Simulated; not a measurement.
Geometry (Å), basis cc-pVQZ:
```xyz
13

C      0.72403     1.79240    -0.03032
C      0.76032     0.28053    -0.04737
C     -0.63355    -0.28317    -0.01353
C     -0.67602    -1.81384    -0.02191
H      1.72841     2.22794     0.06033
H     -1.70144    -2.20865     0.01924
H      0.10939     2.26461     0.79621
H      0.29293     2.20419    -0.95768
H     -0.13285    -2.21273     0.84235
H     -0.17751    -2.19660    -0.91757
H      1.29730    -0.06783     0.85466
H     -1.20160     0.07901    -0.88680
H     -1.26328     0.05452     0.86804
```

Output of a run of the program:

```
WARN dft: RAYON_NUM_THREADS=4 ignored (pool sized by the plan → 4); use --threads N
Functional definition: HF
integrals: 0.80 GiB planned
462 factors; integrals over basis functions are off by at most 4.4e0 eV
mean field: 1.85 GiB planned
mean field evaluation 1: about -4260.2701 eV, gradient 2.9e1 eV
mean field evaluation 2: about -4262.5937 eV, gradient 1.3e1 eV
mean field evaluation 4: about -4263.1034 eV, gradient 6.7e-1 eV
mean field -4263.10676334 eV, -156.6662839153 hartree, gradient 3.0e-6 eV, S^2 0.000000; 0 other end points of the search recorded, 0 dependent functions left out
4 core orbitals not correlated
1023 factors; their error is unknown
reference -4263.10676334 eV, -156.6662839153 hartree; 13, 13 occupied and 473, 473 virtual orbitals, 1023 factors
second order -21.23347851 eV of doubles, -0.00000000 eV of singles
Total energy: -4284.34024185 eV, -157.4465998579 hartree
```

### Question
Write an input that produces this run.

### Answer
This is not unique; one that fits is 
```yaml
crystal:
  periodic: [false, false, false]
  atoms:
    - {symbol: C, position_ang: [0.72403310, 1.79239507, -0.03031994]}
    - {symbol: C, position_ang: [0.76031785, 0.28052987, -0.04737150]}
    - {symbol: C, position_ang: [-0.63355368, -0.28316512, -0.01353096]}
    - {symbol: C, position_ang: [-0.67602212, -1.81383621, -0.02190892]}
    - {symbol: H, position_ang: [1.72840622, 2.22793654, 0.06033451]}
    - {symbol: H, position_ang: [-1.70143998, -2.20864986, 0.01923879]}
    - {symbol: H, position_ang: [0.10939338, 2.26461132, 0.79621000]}
    - {symbol: H, position_ang: [0.29292530, 2.20418998, -0.95768097]}
    - {symbol: H, position_ang: [-0.13284901, -2.21272884, 0.84234972]}
    - {symbol: H, position_ang: [-0.17751014, -2.19660174, -0.91756637]}
    - {symbol: H, position_ang: [1.29730464, -0.06782599, 0.85466338]}
    - {symbol: H, position_ang: [-1.20160135, 0.07901021, -0.88680250]}
    - {symbol: H, position_ang: [-1.26328001, 0.05451668, 0.86804152]}
basis:
  gaussian:
    orbitals: cc-pVQZ
    fitting: {mean_field: def2-universal-jkfit, correlation: cc-pVQZ-RIFIT.json}
total_charge: -1
magnetization: {spin_polarized: false}
correlation: {method: mp2, electrons: outside_noble_gas}
``` A basis named .json is the Basis Set Exchange file of that set.

Keys are those of the program.
